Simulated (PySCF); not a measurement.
# BClH₅N: core binding energies at several levels of theory, part 3 of 3

PySCF 2.14.0. Atoms count from 0. Earlier steps stand in the parts before.

### 10 X-ray photoelectron lines: SCAN, non-relativistic

Job settings and geometry (Å):

```
{"job": {"kind": "xps", "x2c": false}, "charge": 0, "multiplicity": 1}
N      0.800520    -0.017994     0.202758
B     -0.739499    -0.137393    -0.300122
Cl    -1.568101     1.313525     0.507285
H      0.840250    -0.043845     1.223925
H      1.379567    -0.774045    -0.167676
H      1.199631     0.875313    -0.093357
H     -1.145620    -1.204375     0.122724
H     -0.701972    -0.040431    -1.513168
```

Level: delta-SCF UKS SCAN, pcX-2 on the ionised atom, pcseg-1 elsewhere, non-relativistic.

Standard output:

```text
ground state, core basis on atom 0 (N), 102 functions
  cycle   1  E = -542.83071810  |g| = 3.26e-01
  cycle   2  E = -542.83810439  |g| = 3.17e-01
  cycle   3  E = -542.86630503  |g| = 4.88e-02
  cycle   4  E = -542.86677106  |g| = 2.33e-02
  cycle   5  E = -542.86688961  |g| = 4.28e-03
  cycle   6  E = -542.86689500  |g| = 8.00e-04
  cycle   7  E = -542.86689629  |g| = 1.82e-04
  E(ground) = -542.87314823 Eh
hole in N 1s of atom 0
  cycle   1  E = -527.18728055  |g| = 1.85e+00
  cycle   2  E = -523.51873392  |g| = 2.89e+00
  cycle   3  E = -527.55942121  |g| = 6.46e-01
  cycle   4  E = -527.80810846  |g| = 2.87e-01
  cycle   5  E = -527.85400430  |g| = 9.58e-02
  cycle   6  E = -527.85881997  |g| = 3.21e-02
  cycle   7  E = -527.85942858  |g| = 5.94e-03
  cycle   8  E = -527.85944747  |g| = 1.34e-03
  cycle   9  E = -527.85944839  |g| = 4.38e-04
  E(ion) = -527.86454376 Eh   <S^2> = 0.7647   hole on atom = 1.000   binding energy = 408.405 eV
ground state, core basis on atom 1 (B), 102 functions
  cycle   1  E = -542.84897215  |g| = 4.33e-02
  cycle   2  E = -542.84882829  |g| = 3.62e-02
  cycle   3  E = -542.84916349  |g| = 1.07e-02
  cycle   4  E = -542.84919845  |g| = 2.06e-03
  cycle   5  E = -542.84919651  |g| = 3.75e-04
  E(ground) = -542.85904659 Eh
hole in B 1s of atom 1
  cycle   1  E = -535.24956920  |g| = 1.17e+00
  cycle   2  E = -534.46931012  |g| = 1.62e+00
  cycle   3  E = -535.59369153  |g| = 3.33e-01
  cycle   4  E = -535.64885471  |g| = 1.31e-01
  cycle   5  E = -535.65928939  |g| = 2.18e-02
  cycle   6  E = -535.65945418  |g| = 1.92e-02
  cycle   7  E = -535.65954653  |g| = 8.10e-03
  cycle   8  E = -535.65957582  |g| = 2.55e-03
  cycle   9  E = -535.65957965  |g| = 5.40e-03
  cycle  10  E = -535.65959202  |g| = 2.16e-02
  cycle  11  E = -535.65959155  |g| = 2.14e-02
  cycle  12  E = -535.48645847  |g| = 8.53e-01
  cycle  13  E = -535.62079451  |g| = 4.31e-01
  cycle  14  E = -535.65960863  |g| = 3.67e-02
  cycle  15  E = -535.64163789  |g| = 3.13e-01
  cycle  16  E = -535.65959948  |g| = 2.95e-02
  cycle  17  E = -535.65960526  |g| = 3.32e-02
  cycle  18  E = -535.64837725  |g| = 2.60e-01
  cycle  19  E = -535.65965562  |g| = 3.02e-02
  cycle  20  E = -535.65957615  |g| = 7.90e-03
  cycle  21  E = -535.65956928  |g| = 5.42e-03
  cycle  22  E = -535.65955265  |g| = 8.99e-03
  cycle  23  E = -535.65955735  |g| = 2.51e-03
  cycle  24  E = -535.62767966  |g| = 3.98e-01
  cycle  25  E = -535.65955440  |g| = 5.90e-03
  cycle  26  E = -535.65956690  |g| = 1.78e-02
  cycle  27  E = -535.51903288  |g| = 7.74e-01
  cycle  28  E = -535.59654100  |g| = 5.33e-01
  cycle  29  E = -535.65955389  |g| = 5.17e-03
  cycle  30  E = -535.65959031  |g| = 2.47e-02
  cycle  31  E = -535.65955474  |g| = 3.69e-03
  cycle  32  E = -535.65955348  |g| = 6.56e-03
  cycle  33  E = -535.65955417  |g| = 7.21e-03
  cycle  34  E = -535.65955490  |g| = 3.01e-03
  cycle  35  E = -535.62921284  |g| = 3.89e-01
  cycle  36  E = -535.65955537  |g| = 3.82e-03
  cycle  37  E = -535.65955588  |g| = 2.10e-03
  cycle  38  E = -535.65955888  |g| = 1.18e-02
  cycle  39  E = -535.53371424  |g| = 7.34e-01
  cycle  40  E = -535.65955585  |g| = 8.57e-03
  cycle  41  E = -535.65955535  |g| = 9.44e-03
  cycle  42  E = -535.65955500  |g| = 5.82e-03
  cycle  43  E = -535.65955492  |g| = 5.19e-03
  cycle  44  E = -535.65955502  |g| = 3.97e-03
  cycle  45  E = -535.65955459  |g| = 4.93e-03
  cycle  46  E = -535.60881398  |g| = 4.84e-01
  cycle  47  E = -535.57954782  |g| = 5.94e-01
  cycle  48  E = -535.49811832  |g| = 8.26e-01
  cycle  49  E = -535.65514149  |g| = 1.93e-01
  cycle  50  E = -535.65634073  |g| = 1.75e-01
hole again with damping 0.5
  cycle   1  E = -535.24956920  |g| = 1.17e+00
  cycle   2  E = -534.46931012  |g| = 1.62e+00
  cycle   3  E = -535.41349062  |g| = 6.34e-01
  cycle   4  E = -535.62735495  |g| = 2.45e-01
  cycle   5  E = -535.65310664  |g| = 1.09e-01
  cycle   6  E = -535.64935027  |g| = 1.36e-01
  cycle   7  E = -535.65953923  |g| = 7.46e-03
  cycle   8  E = -535.65956873  |g| = 4.04e-03
  cycle   9  E = -535.65958170  |g| = 2.17e-03
  cycle  10  E = -535.65958425  |g| = 1.18e-03
  cycle  11  E = -535.65958591  |g| = 3.88e-04
  E(ion) = -535.66719261 Eh   <S^2> = 0.7735   hole on atom = 1.000   binding energy = 195.700 eV
ground state, core basis on atom 2 (Cl), 113 functions
  cycle   1  E = -542.87821458  |g| = 3.04e-02
  cycle   2  E = -542.87824681  |g| = 1.27e-02
  cycle   3  E = -542.87827522  |g| = 7.84e-03
  cycle   4  E = -542.87828592  |g| = 1.93e-03
  cycle   5  E = -542.87828690  |g| = 3.32e-04
  E(ground) = -542.86830430 Eh
hole in Cl 1s of atom 2
  cycle   1  E = -438.11554433  |g| = 5.42e+00
  cycle   2  E = -438.77817608  |g| = 2.04e+00
  cycle   3  E = -439.22656443  |g| = 5.35e-01
  cycle   4  E = -439.32397395  |g| = 1.56e-01
  cycle   5  E = -439.33366069  |g| = 6.09e-02
  cycle   6  E = -439.33504673  |g| = 1.81e-02
  cycle   7  E = -439.33515440  |g| = 7.17e-03
  cycle   8  E = -439.33517707  |g| = 1.95e-03
  cycle   9  E = -439.33517867  |g| = 2.87e-04
  E(ion) = -439.33586963 Eh   <S^2> = 0.7521   hole on atom = 1.000   binding energy = 2817.261 eV
hole in Cl 2p of atom 2
  cycle   1  E = -534.87158048  |g| = 1.69e+00
  cycle   2  E = -535.01343530  |g| = 1.14e+00
  cycle   3  E = -535.31456145  |g| = 1.31e-01
  cycle   4  E = -535.32030732  |g| = 6.91e-02
  cycle   5  E = -535.32221292  |g| = 2.74e-02
  cycle   6  E = -535.32252564  |g| = 5.84e-03
  cycle   7  E = -535.32254056  |g| = 1.90e-03
  cycle   8  E = -535.32254196  |g| = 4.01e-04
  E(ion) = -535.32379407 Eh   <S^2> = 0.7515   hole on atom = 1.001   binding energy = 205.297 eV
  2p3/2 = 204.718 eV   2p1/2 = 206.344 eV
```

Wall time 18 s (1 thread of Arm Neoverse V2, shared host); peak memory 0.43 GiB.

The holes in one table. −ε is the ground-state orbital energy:

```
       hole  stands for                       environment  ΔSCF (eV; 2p as the shell's mean)  −ε (eV)   ⟨S²⟩
  N1s on N0          N0  donor nitrogen of a Lewis adduct                             408.40    388.6  0.765
  B1s on B1          B1        boron bonded to Cl, N, 2 H                             195.70    179.9  0.773
Cl1s on Cl2         Cl2              chlorine bonded to B                            2817.26   2752.1  0.752
Cl2p on Cl2         Cl2              chlorine bonded to B                             205.26    191.9  0.752
```

With the spin-orbit splitting: Cl2 2p3/2 204.72, 2p1/2 206.34 eV. The table gives each 2p level as the mean over the whole 2p shell (two parts 2p3/2, one part 2p1/2), which differs a little from the single hole in the log.

### 11 Results

The summary covers parts 1 to 3.

| quantity | value |
| --- | --- |
| point group | Cs |
| rotational constants (main isotopes) | 26.36, 5.18, 4.61 GHz |
| N1s binding energies, SCAN/pcX-2 | N0 408.61 eV |
| B1s binding energies, SCAN/pcX-2 | B1 195.74 eV |
| Cl1s binding energies, SCAN/pcX-2 | Cl2 2827.31 eV |
| Cl2p binding energies, SCAN/pcX-2 | Cl2 205.27 eV |
| N1s binding energies, PBE0/pcX-2 | N0 408.05 eV |
| B1s binding energies, PBE0/pcX-2 | B1 195.27 eV |
| Cl1s binding energies, PBE0/pcX-2 | Cl2 2824.26 eV |
| Cl2p binding energies, PBE0/pcX-2 | Cl2 204.67 eV |
| N1s binding energies, PBE/pcX-2 | N0 407.64 eV |
| B1s binding energies, PBE/pcX-2 | B1 194.86 eV |
| Cl1s binding energies, PBE/pcX-2 | Cl2 2822.84 eV |
| Cl2p binding energies, PBE/pcX-2 | Cl2 204.28 eV |
| N1s binding energies, HF/pcX-2 | N0 408.40 eV |
| B1s binding energies, HF/pcX-2 | B1 195.74 eV |
| Cl1s binding energies, HF/pcX-2 | Cl2 2828.17 eV |
| Cl2p binding energies, HF/pcX-2 | Cl2 204.63 eV |
| N1s binding energies, SCAN/pcX-1 | N0 408.68 eV |
| B1s binding energies, SCAN/pcX-1 | B1 195.75 eV |
| Cl1s binding energies, SCAN/pcX-1 | Cl2 2827.31 eV |
| Cl2p binding energies, SCAN/pcX-1 | Cl2 205.35 eV |
| N1s binding energies, SCAN/def2-TZVP | N0 409.06 eV |
| B1s binding energies, SCAN/def2-TZVP | B1 196.08 eV |
| Cl1s binding energies, SCAN/def2-TZVP | Cl2 2831.46 eV |
| Cl2p binding energies, SCAN/def2-TZVP | Cl2 205.82 eV |
| N1s binding energies, SCAN/pcX-2, non-relativistic | N0 408.40 eV |
| B1s binding energies, SCAN/pcX-2, non-relativistic | B1 195.70 eV |
| Cl1s binding energies, SCAN/pcX-2, non-relativistic | Cl2 2817.26 eV |
| Cl2p binding energies, SCAN/pcX-2, non-relativistic | Cl2 205.26 eV |
| property runs in this session | 8, of which 1 failed and 0 gave unsound results |

What this shows: Single values in the summary come from the first run of each kind that ended normally (SCAN/pcX-2), which need not be the best level. Over 9 steps the energy fell by 0.088 eV; of the close pairs, B1–H6 changed most, 1.181 to 1.217 Å. No frequency check was run at this level, so the end point may be a saddle.
